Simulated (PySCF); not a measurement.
# AlHCl2 (SMILES [H][Al]([Cl])[Cl]): PBE/STO-6G

What is the energy change on altering one bond length of AlHCl2 at PBE/STO-6G? The job is set up through a Python script.

Program for the calculation: PySCF 2.14.0.

11 further runs of the same task are left out: 11 set aside as unsound or not needed.

## (1) The system as given

AlHCl2 has 4 atoms, charge 0, and is taken as a singlet. As SMILES, `[H][Al]([Cl])[Cl]`. Geometry: a GFN2-xTB relaxation, a rough one for these elements and not checked as a minimum.

Bond lengths: Al1–Cl2 2.022 Å, Al1–Cl3 2.023 Å, Al1–H4 1.522 Å. Angles: Cl2–Al1–Cl3 124.1°, Cl2–Al1–H4 118.0°, Cl3–Al1–H4 117.9°.

## (2) The energy at PBE/STO-6G

The input, input.py:

```python
from pyscf import gto, dft

mol = gto.M(
    atom=[
    ('Al', (-0.047750, -0.080660, -0.000420)),
    ('Cl', (1.971850, -0.182600, 0.014280)),
    ('Cl', (-1.095680, 1.649890, -0.015830)),
    ('H', (-0.828410, -1.386630, 0.001980)),
],
    basis='sto-6g',
    spin=0,
    max_memory=1860,
    verbose=4,
)

mf = dft.RKS(mol)
mf.xc = 'pbe'
mf.grids.level = 5
mf.conv_tol = 1e-10
mf.kernel()
if not mf.converged:
    mf = mf.newton().run(mf.mo_coeff, mf.mo_occ)

energy = mf.e_tot
print(f'total energy: {energy:.8f} hartree')
```

Command:

```console
$ OMP_NUM_THREADS=1 python input.py
```

The program printed:

```text
PySCF version 2.14.0

[INPUT] num. atoms = 4
[INPUT] num. electrons = 48
[INPUT] charge = 0
[INPUT] spin (= nelec alpha-beta = 2S) = 0
[INPUT] symmetry False subgroup None
[INPUT] Mole.unit = angstrom
[INPUT] Symbol           X                Y                Z      unit          X                Y                Z       unit  Magmom
[INPUT]  1 Al    -0.047750000000  -0.080660000000  -0.000420000000 AA   -0.090234422448  -0.152425309207  -0.000793684972 Bohr   0.0
[INPUT]  2 Cl     1.971850000000  -0.182600000000   0.014280000000 AA    3.726256458724  -0.345063990346   0.026985289059 Bohr   0.0
[INPUT]  3 Cl    -1.095680000000   1.649890000000  -0.015830000000 AA   -2.070535120163   3.117840235659  -0.029914364552 Bohr   0.0
[INPUT]  4 H     -0.828410000000  -1.386630000000   0.001980000000 AA   -1.565468018851  -2.620350936106   0.003741657727 Bohr   0.0

[... 59 lines left out ...]
converged SCF energy = -1158.91985515306
total energy: -1158.91985515 hartree
```

Run time: 3.6 s. Hardware: 1 thread of Arm Neoverse V2, shared host; peak memory 0.23 GiB.

## (3) The distorted shape, same level

The input, job.py:

```python
from pyscf import gto, dft

mol = gto.Mole()
mol.atom = 'Al 0.108376 0.180523 -0.000900; Cl 2.127976 0.078583 0.013800; Cl -0.939554 1.911073 -0.016310; H -0.828410 -1.386630 0.001980'
mol.max_memory = 1860
mol.basis = 'sto-6g'
mol.verbose = 4
mol.charge = 0
mol.build()

mf = dft.RKS(mol)
mf.xc = 'pbe'
mf.conv_tol = 1e-10
mf.grids.level = 5
mf.kernel()
if not mf.converged:
    mf = mf.newton().run(mf.mo_coeff, mf.mo_occ)

e_final = mf.e_tot
print(f'total energy: {e_final:.8f} hartree')
```

Command:

```console
$ OMP_NUM_THREADS=1 python job.py
```

The program printed:

```text
PySCF version 2.14.0

[INPUT] num. atoms = 4
[INPUT] num. electrons = 48
[INPUT] charge = 0
[INPUT] spin (= nelec alpha-beta = 2S) = 0
[INPUT] symmetry False subgroup None
[INPUT] Mole.unit = angstrom
[INPUT] Symbol           X                Y                Z      unit          X                Y                Z       unit  Magmom
[INPUT]  1 Al     0.108376000000   0.180523000000  -0.000900000000 AA    0.204800958476   0.341139029185  -0.001700753512 Bohr   0.0
[INPUT]  2 Cl     2.127976000000   0.078583000000   0.013800000000 AA    4.021291839647   0.148500348047   0.026078220519 Bohr   0.0
[INPUT]  3 Cl    -0.939554000000   1.911073000000  -0.016310000000 AA   -1.775499739240   3.611404574051  -0.030821433092 Bohr   0.0
[INPUT]  4 H     -0.828410000000  -1.386630000000   0.001980000000 AA   -1.565468018851  -2.620350936106   0.003741657727 Bohr   0.0

[... 59 lines left out ...]
converged SCF energy = -1158.89069819906
total energy: -1158.89069820 hartree
```

Wall time 3.6 s (1 thread of Arm Neoverse V2, shared host); peak memory 0.23 GiB.

## (4) Results

At PBE/STO-6G:

| quantity | value |
| --- | --- |
| first shape: total energy | -1158.91986 Eh |
| first shape: dipole moment | 1.66 D |
| first shape: HOMO energy | -5.52 eV |
| first shape: LUMO energy | 1.75 eV |
| first shape: HOMO–LUMO gap | 7.27 eV |
| distorted shape: total energy | -1158.89070 Eh |
| distorted shape: dipole moment | 1.41 D |
| distorted shape: HOMO energy | -5.22 eV |
| distorted shape: LUMO energy | 1.73 eV |
| distorted shape: HOMO–LUMO gap | 6.95 eV |
| energy change with the Al1–H4 bond stretched from 1.522 to 1.826 Å | 0.793 eV |

In words: With the Al1–H4 bond stretched from 1.522 to 1.826 Å the energy rises by 0.79 eV (18.3 kcal/mol). The first shape isn't relaxed at this level, so the change isn't measured from a minimum. The minimal basis adds a large error of its own.
